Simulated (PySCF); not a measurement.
acetylene (C2H2), SMILES C#C. Heavy atoms are numbered as in [CH:1]#[CH:2]. Hydrogens are named by the atom that carries them.

Coordinates come from a ωB97X-D3(BJ)/def2-TZVPD optimisation.

Level of theory: HF/def2-TZVPD in PySCF.

Mulliken values depend strongly on the basis, most of all with diffuse functions as here. ESP charges are fitted to the potential on shells at 1.4 to 2.0 van der Waals radii. Atomic charges (e), one atom of each kind:

| atom | IAO | ESP fit | meta-Löwdin | Mulliken |
|---|---|---|---|---|
| C1 (CH) | -0.20 | -0.31 | -0.17 | -0.20 |
| H on C1 | 0.20 | 0.31 | 0.17 | 0.20 |
